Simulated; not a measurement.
We consider antifluorite Na2Se, described by G0W0@PBEsol (unnamed code hard PAW, contour deformation, complete-basis limit).

Settings: largest k mesh 6×6×6 (not extrapolated in the mesh).

Cell (measured lattice):

```cif
data_Na8Se4
_chemical_formula_sum 'Na8 Se4'
_space_group_name_H-M_alt 'Fm-3m'
_space_group_IT_number 225
_space_group_name_Hall '-F 4 2 3'
_cell_length_a 6.80900
_cell_length_b 6.80900
_cell_length_c 6.80900
_cell_angle_alpha 90.000
_cell_angle_beta 90.000
_cell_angle_gamma 90.000
loop_
_atom_site_label
_atom_site_type_symbol
_atom_site_symmetry_multiplicity
_atom_site_Wyckoff_symbol
_atom_site_fract_x
_atom_site_fract_y
_atom_site_fract_z
_atom_site_occupancy
Na1 Na 8 c 0.25000 0.25000 0.25000 1
Se1 Se 4 a 0.00000 0.00000 0.00000 1
```
(The calculation used a cell of 3 atoms; values per cell refer to that cell.)

Problem. Give the computed band gap.

Solution. 
- band gap = 3.61 eV ± 0.02 (direct)

Note: cell and atoms aren't relaxed at this level; the gap holds a correction of +0.16 eV to the complete basis.

A ± joins the spread of the basis fit and the last step in the k mesh; it leaves out the method's own miss.

Spin–orbit coupling is not included.

The computed numbers hold no vibrational or temperature effects.
